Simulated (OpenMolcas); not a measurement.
# One shape, several levels: P2 (diphosphorus)

Wanted: a comparison of 6 runs (B3LYP/6-31G*, BLYP/def2-TZVPPD, M06-L/def2-TZVPPD, PBE/def2-TZVPPD, PBE0/def2-TZVPPD, MP2/def2-TZVPPD) of P2 (diphosphorus). 

The calculation is run with OpenMolcas 26.06.

## 1. The molecule

P2 has 2 atoms, charge 0, and is taken as a singlet. As SMILES, `P#P`. The bond length is the measured one.

Bond lengths: P1–P2 1.893 Å.

## 2. Energy and gradient at B3LYP/6-31G(d) (spherical functions) (run 1)

calc.input

```
>>> EXPORT MOLCAS_PRINT=2

&GATEWAY
  BASLIB
  $CurrDir
  COORD
  2
  angstrom
  P        0.000000       0.000000       0.000000
  P        0.000000       0.000000       1.893400
  BASIS
  6-31Gs
  GROUP
  NoSym

&SEWARD
  GRIDINPUT
  Grid=UltraFine
  End of Grid

&SCF
  KSDFT
  B3LYP
  THRESHOLDS
  1e-10 1e-07 1e-07 1e-05
  PRORBITALS
  0

&ALASKA
```

The basis set 6-31G* is read from a file made from the Basis Set Exchange's data (not shown).

Launch:

```console
$ export MOLCAS_MEM=1860
$ pymolcas calc.input > calc.log
```

The log of the run:

```text
--- Start Module: gateway ---
[...]
--- Stop Module: gateway /rc=_RC_ALL_IS_WELL_ ---
[...]
      Basis functions           36
[...]
--- Start Module: scf ---
[...]
       Convergence after   9 Iterations
[...]
::    Total KS-DFT energy                            -682.6838665476
[...]
      Total spin, S                                     0.0000000000
[...]
      Total electronic charge=   30.000000
      Total            charge=   -0.000000
[...]
      Dipole Moment (debye):
      Origin of the operator (angstrom)=    0.0000    0.0000    0.9467
                   X=  2.4915E-16               Y=  1.0186E-15               Z=  6.7261E-10           Total=  6.7261E-10
      Quadrupole Moment (debye*angstrom):
[...]
--- Stop Module: scf /rc=_RC_ALL_IS_WELL_ ---
[...]
--- Start Module: alaska ---
[...]
 *              Molecular gradients               *
 **************************************************
  Irreducible representation: a
 ------------------------------------------------------------------------------------------
                              X                       Y                       Z
 ------------------------------------------------------------------------------------------
  P1                9.46341400363866E-16   -1.06261268114959E-15    7.87848117325041E-03
  P2               -9.48523360544716E-16    1.06261268114959E-15   -7.87848117323620E-03
 ------------------------------------------------------------------------------------------
--- Stop Module: alaska /rc=_RC_ALL_IS_WELL_ ---
[...]
```

Run time: 4.2 s. Hardware: 1 thread of Intel Xeon Platinum 8488C (Sapphire Rapids), shared host; peak memory 0.37 GiB.

## 3. Energy and forces at BLYP/def2-TZVPPD (run 2)

run.inp

```
* P2 Kohn-Sham DFT

&gateway
 baslib=$CurrDir
 coord
 2
 bohr
 P      0.00000000     0.00000000     0.00000000
 P      0.00000000     0.00000000     3.57800744
 basis=def2-TZVPPD
 group=NoSym

&seward
 gridinput
 Grid=UltraFine
 End of Grid

&scf
 ksdft=BLYP
 thresholds=1e-10 1e-07 1e-07 1e-05
 prorbitals=1 2

&alaska
```

The basis set def2-TZVPPD is read from a file made from the Basis Set Exchange's data (not shown).

Launch:

```console
$ export MOLCAS_MEM=1860
$ pymolcas run.inp > run.log
```

The log of the run:

```text
--- Start Module: gateway ---
[...]
--- Stop Module: gateway /rc=_RC_ALL_IS_WELL_ ---
[...]
      Basis functions           96
[...]
--- Start Module: scf ---
[...]
       Convergence after  12 Iterations
[...]
::    Total KS-DFT energy                            -682.7230442380
[...]
      Total spin, S                                     0.0000000000
[...]
      Total electronic charge=   30.000000
      Total            charge=   -0.000000
[...]
      Dipole Moment (debye):
      Origin of the operator (angstrom)=    0.0000    0.0000    0.9467
                   X=  5.1637E-14               Y=  2.9463E-15               Z= -1.9565E-08           Total=  1.9565E-08
      Quadrupole Moment (debye*angstrom):
[...]
--- Stop Module: scf /rc=_RC_ALL_IS_WELL_ ---
[...]
--- Start Module: alaska ---
[...]
 *              Molecular gradients               *
 **************************************************
  Irreducible representation: a
 ------------------------------------------------------------------------------------------
                              X                       Y                       Z
 ------------------------------------------------------------------------------------------
  P1                1.87334643948178E-14    2.05370965363202E-14    1.18122244516243E-02
  P2               -1.87286939052589E-14   -2.05318923394226E-14   -1.18122244516314E-02
 ------------------------------------------------------------------------------------------
--- Stop Module: alaska /rc=_RC_ALL_IS_WELL_ ---
[...]
```

Wall time 12 s (1 thread of Intel Xeon Platinum 8488C (Sapphire Rapids), shared host); peak memory 0.53 GiB.

Runs 3 to 5 aren't shown in full; the table further down has their settings and results.

## 4. A single-point energy at MP2/def2-TZVPPD (run 6)

calc.input

```
* P2 MP2

&GATEWAY
  BASLIB = $CurrDir
  BASISSET
  P.def2-TZVPPD....
  P1 0.000000 0.000000 0.000000 angstrom
  P2 0.000000 0.000000 1.893400 angstrom
  End of Basis

&SEWARD

&SCF
  THRESHOLDS = 1e-10 1e-07 1e-07 1e-05
  PRORBITALS = 0

&MBPT2
  FROZEN = 10
```

The basis set def2-TZVPPD is read from a file made from the Basis Set Exchange's data (not shown).

Launch:

```console
$ export MOLCAS_MEM=1860
$ pymolcas calc.input > calc.log
```

The log of the run:

```text
--- Start Module: gateway ---
[...]
--- Stop Module: gateway /rc=_RC_ALL_IS_WELL_ ---
[...]
      Basis functions           96
[...]
--- Start Module: scf ---
[...]
       Convergence after  11 Iterations
[...]
::    Total SCF energy                               -681.4811233686
[...]
      Total spin, S                                     0.0000000000
[...]
      Total electronic charge=   30.000000
      Total            charge=   -0.000000
[...]
      Dipole Moment (debye):
      Origin of the operator (angstrom)=    0.0000    0.0000    0.9467
                   X= -5.8314E-16               Y= -7.1695E-16               Z= -3.1605E-14           Total=  3.1619E-14
      Quadrupole Moment (debye*angstrom):
[...]
--- Stop Module: scf /rc=_RC_ALL_IS_WELL_ ---
[...]
--- Start Module: mbpt2 ---
[...]
WARNING!
Default frozen orbitals as non valence orbitals is overwritten by user input.
Default values:  10
[...]
       Reference weight ( Cref**2 )         =        0.85365
::    Total MBPT2 energy                             -681.7613094036
[...]
      Total MBPT2 calculations                           0.12      0.14
--- Stop Module: mbpt2 /rc=_RC_ALL_IS_WELL_ ---
[...]
```

Wall time 4.2 s (1 thread of Intel Xeon Platinum 8488C (Sapphire Rapids), shared host); peak memory 0.53 GiB.

## 5. The series

| run | level | task | integration grid | energy (Eh) | dipole moment (D) of the reference | HOMO energy (eV) | LUMO energy (eV) | wall time |
| --- | --- | --- | --- | --- | --- | --- | --- | --- |
| 1 | B3LYP/6-31G* (spherical functions) | gradient | UltraFine | -682.683867 | 0.00 | -7.85 | -2.71 | 4.2 s |
| 2 | BLYP/def2-TZVPPD | gradient | UltraFine | -682.723044 | 0.00 | -6.87 | -3.23 | 12 s |
| 3 | M06-L/def2-TZVPPD | gradient | UltraFine | -682.697540 | 0.00 | -7.22 | -3.21 | 14 s |
| 4 | PBE/def2-TZVPPD | gradient | UltraFine | -682.400894 | 0.00 | -7.10 | -3.40 | 11 s |
| 5 | PBE0/def2-TZVPPD | gradient | UltraFine | -682.448568 | 0.00 | -8.09 | -2.61 | 11 s |
| 6 | MP2/def2-TZVPPD | energy | – | -681.761309 | 0.00 | -10.09 | 0.54 | 4.2 s |

## 6. Results

| quantity | value |
| --- | --- |
| run 6: total energy | -681.76131 Eh |
| run 6: dipole moment (mean-field density) | 0.00 D |
| run 6: HOMO energy (Hartree–Fock orbitals) | -10.09 eV |
| run 6: LUMO energy (Hartree–Fock orbitals) | 0.54 eV |
| run 6: HOMO–LUMO gap (Hartree–Fock orbitals) | 10.62 eV |
| run 6: correlation energy (10 core orbitals frozen) | -280.2 mEh |

In words: Over runs 1, 2, 3, 4, 5 the HOMO–LUMO gap runs from 3.64 eV (BLYP/def2-TZVPPD) to 5.48 eV (PBE0/def2-TZVPPD). Totals of different functionals can't be ranked against each other. All runs together took 57 s, the longest 14 s.
